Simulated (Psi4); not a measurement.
# AlH3S (SMILES [AlH2][SH]) at B3LYP/aug-cc-pVDZ (density fitting, sweep point 3)

Wanted: the energy of AlH3S. 

Program for the calculation: Psi4 1.11.

### 1 The system as given

AlH3S has 5 atoms, charge 0, and is taken as a singlet. SMILES: `[AlH2][SH]`. Geometry: relaxed at PBE0-D4/def2-TZVP.

Bond lengths: Al1–S2 2.181 Å, Al1–H3 1.579 Å, Al1–H4 1.581 Å, S2–H5 1.344 Å. Angles: Al1–S2–H5 93.7°, S2–Al1–H3 116.5°, S2–Al1–H4 118.9°, H3–Al1–H4 124.6°.

### 2 The energy at B3LYP/aug-cc-pVDZ (density fitting, sweep point 3)

Contents of calc.dat:

```
memory 1.6 GB

molecule geom {
  0 1
  Al    -0.616100    -0.064200    -0.181700
  S      1.129100    -0.343100     1.096600
  H     -1.981700    -0.650100     0.351100
  H     -0.441100     0.696000    -1.556400
  H      1.959700     0.287800     0.249000
  symmetry c1
}

set {
  basis aug-cc-pVDZ
  reference rks
  scf_type df
  scf_initial_accelerator none
}

energy('b3lyp')
```

Command:

```sh
$ psi4 -n 1 calc.dat calc.out
```

calc.out:

```text
Psi4 1.11 release

   => Loading Basis Set <=

    Name: AUG-CC-PVDZ
    Role: ORBITAL
    Keyword: BASIS

         ---------------------------------------------------------
                                   SCF
                              RKS Reference
                        1 Threads,   1525 MiB Core
         ---------------------------------------------------------

  ==> Geometry <==

    Molecular point group: c1
    Full point group: C1

    Geometry (in Angstrom), charge = 0, multiplicity = 1:

       Center              X                  Y                   Z               Mass
    ------------   -----------------  -----------------  -----------------  -----------------
         AL          -0.922820071834     0.135317631718    -0.652749012943    26.981538530000
         S            0.822379928166    -0.143582368282     0.625550987057    31.972071174400
         H           -2.288420071834    -0.450582368282    -0.119949012943     1.007825032230
         H           -0.747820071834     0.895517631718    -2.027449012943     1.007825032230
         H            1.652979928166     0.487317631718    -0.222049012943     1.007825032230

  Running in c1 symmetry.

  Rotational constants: A =      2.96015  B =      0.21579  C =      0.20113 [cm^-1]
  Rotational constants: A =  88743.06289  B =   6469.22985  C =   6029.67595 [MHz]
  Nuclear repulsion =   73.814899731463512

  Charge       = 0
  Multiplicity = 1
  Electrons    = 32
  Nalpha       = 16
  Nbeta        = 16

  ==> Algorithm <==

  SCF Algorithm Type is DF.
  DIIS enabled.
  MOM disabled.
  Fractional occupation disabled.
  Guess Type is SAD.
  Energy threshold   = 1.00e-06
  Density threshold  = 1.00e-06
  Integral threshold = 1.00e-12

  ==> Primary Basis <==

[... 58 lines left out ...]
    Weights Tolerance      =       1.00E-15
[... 54 lines left out ...]
                           Total Energy        Delta E     RMS |[F,P]|
[... 1 line left out ...]
   @DF-RKS iter SAD:  -642.07061264200775   -6.42071e+02   0.00000e+00
   @DF-RKS iter   1:  -642.41395663445644   -3.43344e-01   4.17066e-03 DIIS
   @DF-RKS iter   2:  -642.42557376378534   -1.16171e-02   3.96618e-03 DIIS
   @DF-RKS iter   3:  -642.49104437297035   -6.54706e-02   6.74820e-04 DIIS
   @DF-RKS iter   4:  -642.49348134081174   -2.43697e-03   1.46137e-04 DIIS
   @DF-RKS iter   5:  -642.49358750749093   -1.06167e-04   2.33060e-05 DIIS
   @DF-RKS iter   6:  -642.49359023540592   -2.72791e-06   5.74411e-06 DIIS
   @DF-RKS iter   7:  -642.49359039965020   -1.64244e-07   1.16544e-06 DIIS
   @DF-RKS iter   8:  -642.49359040734453   -7.69433e-09   1.01251e-07 DIIS
  Energy and wave function converged.
[... 1 line left out ...]
  ==> Post-Iterations <==

   Electrons on quadrature grid:
      Ntotal   =   32.0000031353 ; deviation = 3.135e-06

    Orbital Energies [Eh]
    ---------------------

    Doubly Occupied:

       1A    -88.879387     2A    -56.078840     3A     -7.943101
       4A     -5.906144     5A     -5.902042     6A     -5.899736
       7A     -4.161535     8A     -2.718519     9A     -2.713306
      10A     -2.710784    11A     -0.729478    12A     -0.438153
      13A     -0.399850    14A     -0.319158    15A     -0.310214
      16A     -0.280047

    Virtual:

      17A     -0.061951    18A     -0.020069    19A     -0.002708
      20A      0.006774    21A      0.014141    22A      0.023273
      23A      0.040073    24A      0.045550    25A      0.049755
[... 18 lines of this table left out ...]
      80A      1.942325    81A      2.084245

    Final Occupation by Irrep:
              A
    DOCC [    16 ]
    NA   [    16 ]
    NB   [    16 ]

  @DF-RKS Final Energy:  -642.49359040734453

   => Energetics <=

    Nuclear Repulsion Energy =             73.8148997314635125
    One-Electron Energy =               -1035.7397017330545168
    Two-Electron Energy =                 356.0733574191878006
    DFT Exchange-Correlation Energy =     -36.6421458249413305
    Empirical Dispersion Energy =           0.0000000000000000
    VV10 Nonlocal Energy =                  0.0000000000000000
    Total Energy =                       -642.4935904073445272

Computation Completed

Properties will be evaluated at   0.000000,   0.000000,   0.000000 [a0]

Properties computed using the SCF density matrix

 Multipole Moments:

 ------------------------------------------------------------------------------------
     Multipole            Electronic (a.u.)      Nuclear  (a.u.)        Total (a.u.)
 ------------------------------------------------------------------------------------

 L = 1.  Multiply by 2.5417464519 to convert [e a0] to [Debye]
 Dipole X            :          0.3849682           -0.4192212           -0.0342530
 Dipole Y            :         -0.5760483            0.7446734            0.1686251
 Dipole Z            :          1.2633795           -1.5994045           -0.3360250
 Magnitude           :                                                    0.3775189

 ------------------------------------------------------------------------------------

	total time  =          4 seconds =       0.07 minutes

    Psi4 run time: 0:00:04.30
```

Wall time 5.7 s (1 thread of Intel Xeon Platinum 8488C (Sapphire Rapids), shared host); peak memory 0.5 GiB.

### 3 What came out

Level: B3LYP/aug-cc-pVDZ (density fitting, sweep point 3).

| quantity | value |
| --- | --- |
| total energy | -642.49359 Eh |
| dipole moment | 0.96 D |
| HOMO energy | -7.62 eV |
| LUMO energy | -1.69 eV |
| HOMO–LUMO gap | 5.93 eV |
